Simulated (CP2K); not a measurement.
# BF2 (SMILES F[B]F) at PM6

Aim: the vertical ionisation energy of BF2 at PM6, from 2 runs. 

The results are computed with CP2K 2026.2.

2 further runs of the same task are left out: 1 that didn't finish, 1 set aside as unsound or not needed.

## (1) Starting point

BF2: 3 atoms, total charge 0, spin state doublet. SMILES: `F[B]F`. The shape is that of a PBE0-D4/def2-TZVP optimisation.

Bond lengths: F1–B2 1.305 Å, B2–F3 1.307 Å. Angles: F1–B2–F3 121.2°.

## (2) The energy at PM6

Input file molecule.pdb:

```
HETATM    1 F    MOL A   1       0.513  -1.044   0.160  1.00  0.00           F
HETATM    2 B    MOL A   1       0.279   0.240   0.181  1.00  0.00           B
HETATM    3 F    MOL A   1      -0.803   0.739  -0.355  1.00  0.00           F
END
```

Input file job.inp:

```
&GLOBAL
   PROJECT job
   RUN_TYPE ENERGY
   PRINT_LEVEL MEDIUM
&END
&FORCE_EVAL
   METHOD Quickstep
   &DFT
      MULTIPLICITY 2
      UKS T
      &QS
         METHOD PM6
         EPS_DEFAULT 1.0E-10
         &SE
            &COULOMB
               CUTOFF [angstrom] 50
               RC_RANGE [angstrom] 0
            &END
            &EXCHANGE
               CUTOFF [angstrom] 50
               RC_RANGE [angstrom] 0
            &END
         &END
      &END
      &POISSON
         PERIODIC NONE
         POISSON_SOLVER ANALYTIC
      &END
      &SCF
         SCF_GUESS ATOMIC
         EPS_SCF 1.0E-06
         MAX_SCF 80
         ADDED_MOS 4
         &DIAGONALIZATION
            ALGORITHM STANDARD
         &END
         &MIXING
            METHOD DIRECT_P_MIXING
            ALPHA 0.4
         &END
      &END
      &PRINT
         &MOMENTS
            PERIODIC F
            REFERENCE COM
            MAX_MOMENT 1
         &END
         &MO ON
            ENERGIES T
            OCCUPATION_NUMBERS T
            NDIGITS 6
            &EACH
               QS_SCF 0
            &END
            ADD_LAST NUMERIC
         &END
         &HIRSHFELD OFF
         &END
      &END
   &END
   &SUBSYS
      &CELL
         ABC 13.3 13.8 12.5
         PERIODIC NONE
      &END
      &TOPOLOGY
         COORD_FILE_NAME molecule.pdb
         COORD_FILE_FORMAT PDB
         CONN_FILE_FORMAT OFF
         &CENTER_COORDINATES
         &END
      &END
   &END
&END
```

Run with:

```console
$ OMP_NUM_THREADS=1 cp2k.psmp job.inp > job.out
```

Standard output:

```text
CP2K| version string:                                       CP2K version 2026.2
 CP2K| Input file name                                                   job.inp

 GLOBAL| Basis set file name                                           BASIS_SET
 GLOBAL| Potential file name                                           POTENTIAL
 GLOBAL| Coordinate file name                                       molecule.pdb
 GLOBAL| Method name                                                        CP2K
 GLOBAL| Project name                                                        job
 GLOBAL| Run type                                                         ENERGY
 GLOBAL| FFT library                                                       FFTW3
 GLOBAL| Diagonalization library                                       ScaLAPACK
 GLOBAL| Global print level                                               MEDIUM
 GLOBAL| Total number of message passing processes                             1
 GLOBAL| Number of threads for this process                                    1
 GLOBAL| CPU model name                                                  UNKNOWN

 CELL| Volume [angstrom^3]:                                          2294.250000
 CELL| Vector a [angstrom]:      13.300     0.000     0.000   |a| =    13.300000
 CELL| Vector b [angstrom]:       0.000    13.800     0.000   |b| =    13.800000
 CELL| Vector c [angstrom]:       0.000     0.000    12.500   |c| =    12.500000
 CELL| Angle (b,c), alpha [degree]:                                    90.000000
 CELL| Angle (a,c), beta  [degree]:                                    90.000000
 CELL| Angle (a,b), gamma [degree]:                                    90.000000
 CELL| Numerically orthorhombic:                                             YES
 CELL| Periodicity                                                          NONE

                                   2008 - 2015

 SEMIEMPIRICAL|                             Coulomb Integral cutoff/taper values
 SEMIEMPIRICAL| Cutoff [a.u.]                                             94.486
 SEMIEMPIRICAL| Taper  [a.u.]                                             94.486
 SEMIEMPIRICAL| Range  [a.u.]                                              0.000

 SEMIEMPIRICAL|                            Exchange Integral cutoff/taper values
 SEMIEMPIRICAL| Cutoff [a.u.]                                             94.486
 SEMIEMPIRICAL| Taper  [a.u.]                                             94.486
 SEMIEMPIRICAL| Range  [a.u.]                                              0.000

 *** WARNING in qs_environment.F:2210 :: More added MOs requested than     ***
 *** available. The full set of unoccupied MOs will be used. Use           ***
 *** 'ADDED_MOS -1' to always use all available MOs and to get rid of this ***
 *** warning.                                                              ***

 ATOMIC KIND INFORMATION

  1. Atomic kind: F                                     Number of atoms:       2

     Orbital Basis Set                                           Fluorine_STO-6G

       Number of orbital shell sets:                                           2
       Number of orbital shells:                                               2
       Number of primitive Cartesian functions:                               12
       Number of Cartesian basis functions:                                    4
       Number of spherical basis functions:                                    4
       Norm type:                                                              2

     AE Potential information for                                       Fluorine
       Gaussian exponent of the core charge distribution:               3.858025
       Electronic configuration (s p d ...):                       2   5   0   0

  2. Atomic kind: B                                     Number of atoms:       1

     Orbital Basis Set                                              Boron_STO-6G

       Number of orbital shell sets:                                           2
       Number of orbital shells:                                               2
       Number of primitive Cartesian functions:                               12
       Number of Cartesian basis functions:                                    4
       Number of spherical basis functions:                                    4
       Norm type:                                                              2

     AE Potential information for                                          Boron
       Gaussian exponent of the core charge distribution:               2.974420
       Electronic configuration (s p d ...):                       2   1   0   0

 MOLECULE KIND INFORMATION

 All atoms are their own molecule, skipping detailed information

 TOTAL NUMBERS AND MAXIMUM NUMBERS

  Total number of            - Atomic kinds:                                   2
                             - Atoms:                                          3
                             - Shell sets:                                     6
                             - Shells:                                         6
                             - Primitive Cartesian functions:                 36
                             - Cartesian basis functions:                     12
                             - Spherical basis functions:                     12

  Maximum angular momentum of the orbital basis functions:                     1

 MODULE QUICKSTEP: ATOMIC COORDINATES IN ANGSTROM

   Atom Kind Element         X             Y             Z       Z(eff)     Mass
      1    1 F     9      7.308000      6.008500      6.497000   7.0000  18.9984
      2    2 B     5      7.074000      7.292500      6.518000   3.0000  10.8110
      3    1 F     9      5.992000      7.791500      5.982000   7.0000  18.9984

 SCF PARAMETERS         Density guess:                                    ATOMIC
                        --------------------------------------------------------
                        max_scf:                                              80
                        max_scf_history:                                       0
                        max_diis:                                              4
                        --------------------------------------------------------
                        eps_scf:                                        1.00E-06
                        eps_scf_history:                                0.00E+00
                        eps_diis:                                       1.00E-01
                        eps_eigval:                                     1.00E-05
                        --------------------------------------------------------
                        level_shift [a.u.]:                             0.000000
                        added MOs                                         3    4
                        --------------------------------------------------------
                        Mixing method:                           DIRECT_P_MIXING
                        --------------------------------------------------------
                        No outer SCF

 PW_GRID| Information for grid number                                          1
 PW_GRID| Cutoff [a.u.]                                                      1.0
 PW_GRID| spherical cutoff:                                                   NO
 PW_GRID|   Bounds   1             -6       5                Points:          12
 PW_GRID|   Bounds   2             -6       5                Points:          12
 PW_GRID|   Bounds   3             -6       5                Points:          12
 PW_GRID| Volume element (a.u.^3)   8.960         Volume (a.u.^3)     15482.3666
 PW_GRID| Grid span                                                    FULLSPACE

 POISSON| Solver                                                        ANALYTIC
 POISSON| Periodicity                                                       NONE

 Extrapolation method: initial_guess

 Spin 1

 Number of electrons:                                                          9
 Number of occupied orbitals:                                                  9
 Number of molecular orbitals:                                                12

 Spin 2

 Number of electrons:                                                          8
 Number of occupied orbitals:                                                  8
 Number of molecular orbitals:                                                12

 Number of orbital functions:                                                 12
 Number of independent orbital functions:                                     12

 SCF WAVEFUNCTION OPTIMIZATION

  Step     Update method      Time    Convergence         Total energy    Change
  ------------------------------------------------------------------------------
     1 P_Mix/Diag. 0.40E+00    0.0     0.59978818       -34.4417717768 -3.44E+01
     2 P_Mix/Diag. 0.40E+00    0.0     0.33295668       -35.2497386550 -8.08E-01
     3 P_Mix/Diag. 0.40E+00    0.0     0.18218080       -35.7866126114 -5.37E-01
     4 P_Mix/Diag. 0.40E+00    0.0     0.09689348       -36.1337686810 -3.47E-01
     5 DIIS/Diag.  0.12E-01    0.0     0.11162521       -36.3542786725 -2.21E-01
     6 P_Mix/Diag. 0.40E+00    0.0     0.00418714       -36.7196458093 -3.65E-01
     7 DIIS/Diag.  0.33E-03    0.0     0.00299408       -36.7196893516 -4.35E-05
     8 DIIS/Diag.  0.74E-03    0.0     0.00059745       -36.7197776241 -8.83E-05
     9 DIIS/Diag.  0.65E-03    0.0     0.00092977       -36.7197808706 -3.25E-06
    10 DIIS/Diag.  0.95E-03    0.0     0.00039146       -36.7197668039  1.41E-05
    11 DIIS/Diag.  0.79E-03    0.0     0.00222432       -36.7197748408 -8.04E-06
    12 DIIS/Diag.  0.35E-04    0.0     0.00010999       -36.7197930713 -1.82E-05
    13 DIIS/Diag.  0.85E-05    0.0     0.00003323       -36.7197930967 -2.54E-08
    14 DIIS/Diag.  0.22E-05    0.0     0.00000906       -36.7197930987 -1.98E-09
    15 DIIS/Diag.  0.51E-06    0.0     0.00000192       -36.7197930988 -1.27E-10
    16 DIIS/Diag.  0.84E-07    0.0     0.00000022       -36.7197930988 -9.73E-12

  *** SCF run converged in    16 steps ***

  Core-core repulsion energy [eV]:                            598.66118682028241
  Core Hamiltonian energy [eV]:                             -1685.18808354201860
  Two-electron integral energy [eV]:                          174.66102315345188
  Electronic energy [eV]:                                   -1597.85757196529266

  Total energy [eV]:                                         -999.19638514501014

  Atomic reference energy [eV]:                               993.37465620741966
  Heat of formation [kcal/mol]:                              -134.25226926643802

 MO| ALPHA EIGENVALUES AND OCCUPATION NUMBERS
 MO|
 MO|  Index      Eigenvalue [a.u.]        Eigenvalue [eV]             Occupation
 MO|      1              -1.528556             -41.594111               1.000000
 MO|      2              -1.517229             -41.285887               1.000000
 MO|      3              -0.694770             -18.905642               1.000000
 MO|      4              -0.625062             -17.008805               1.000000
 MO|      5              -0.616314             -16.770770               1.000000
 MO|      6              -0.609379             -16.582052               1.000000
 MO|      7              -0.568610             -15.472669               1.000000
 MO|      8              -0.560901             -15.262886               1.000000
 MO|      9              -0.331816              -9.029174               1.000000
 MO|     10               0.016837               0.458167               0.000000
 MO|     11               0.105891               2.881434               0.000000
 MO|     12               0.140641               3.827047               0.000000
 MO| Sum:                                                               9.000000
 MO| E(Fermi):           -0.331816 a.u.         -9.029174 eV
 MO| Band gap:            0.348653 a.u.          9.487341 eV

 MO| BETA EIGENVALUES AND OCCUPATION NUMBERS
 MO|
 MO|  Index      Eigenvalue [a.u.]        Eigenvalue [eV]             Occupation
 MO|      1              -1.520625             -41.378303               1.000000
 MO|      2              -1.509430             -41.073685               1.000000
 MO|      3              -0.690374             -18.786041               1.000000
 MO|      4              -0.622251             -16.932319               1.000000
 MO|      5              -0.619237             -16.850299               1.000000
 MO|      6              -0.604557             -16.450828               1.000000
 MO|      7              -0.575659             -15.664476               1.000000
 MO|      8              -0.566224             -15.407748               1.000000
 MO|      9              -0.034646              -0.942756               0.000000
 MO|     10               0.045637               1.241839               0.000000
 MO|     11               0.122649               3.337453               0.000000
 MO|     12               0.179571               4.886368               0.000000
 MO| Sum:                                                               8.000000
 MO| E(Fermi):           -0.566224 a.u.        -15.407748 eV
 MO| Band gap:            0.531579 a.u.         14.464992 eV

 POPULATION ANALYSIS

 # Atom  Element  Kind  Atomic population (alpha,beta)   Net charge  Spin moment
      1     F        1           3.684693     3.600782    -0.285474     0.083911
      3     F        1           3.685063     3.601070    -0.286133     0.083993
      2     B        2           1.630244     0.798148     0.571607     0.832096
 # Total charge and spin         9.000000     8.000000    -0.000000

 SE_DIPOLE| Dipole type                                             non-periodic
 SE_DIPOLE| Moment [a.u.]          -0.28510301      -0.26149039      -0.18698386
 SE_DIPOLE| Moment [Debye]         -0.72465949      -0.66464221      -0.47526553
 SE_DIPOLE| Derivative [a.u.]       0.00000000       0.00000000       0.00000000

 ENERGY| Total FORCE_EVAL ( QS ) energy [hartree]            -36.719793098808694

 MEMORY| Estimated peak process memory [MiB]                                 138

 -------------------------------------------------------------------------------
 ----                             MULTIGRID INFO                            ----
 -------------------------------------------------------------------------------
 total grid count     :           600              cutoff [a.u.]            1.00

 -------------------------------------------------------------------------------
 -                                                                             -
 -                                T I M I N G                                  -
 -                                                                             -
 -------------------------------------------------------------------------------
 SUBROUTINE                       CALLS  ASD         SELF TIME        TOTAL TIME
                                MAXIMUM       AVERAGE  MAXIMUM  AVERAGE  MAXIMUM
 CP2K                                 1  1.0    0.004    0.004    0.063    0.063
 qs_energies                          1  2.0    0.000    0.000    0.051    0.051
 scf_env_do_scf                       1  3.0    0.000    0.000    0.049    0.049
 scf_env_do_scf_inner_loop           16  4.0    0.001    0.001    0.049    0.049
 qs_scf_new_mos                      16  5.0    0.000    0.000    0.037    0.037
 calculate_dm_sparse                 32  6.0    0.000    0.000    0.026    0.026
 cp_dbcsr_plus_fm_fm_t               32  7.0    0.000    0.000    0.026    0.026
 dbcsr_multiply_generic              32  8.0    0.001    0.001    0.020    0.020
 make_m2s                            64  9.0    0.001    0.001    0.010    0.010
 qs_ks_update_qs_env                 16  5.0    0.000    0.000    0.009    0.009
 rebuild_ks_matrix                   16  6.0    0.000    0.000    0.008    0.008
 build_se_fock_matrix                16  7.0    0.000    0.000    0.008    0.008
 build_fock_matrix_coulomb           16  8.0    0.001    0.001    0.007    0.007
 dbcsr_finalize                     563 10.2    0.002    0.002    0.006    0.006
 copy_fm_to_dbcsr                    64  8.0    0.000    0.000    0.005    0.005
 -------------------------------------------------------------------------------

 -------------------------------------------------------------------------------
```

Wall time 0.47 s (1 thread of Arm Neoverse N1, shared host); peak memory 0.17 GiB.

(Continued in part 2 of 2.)
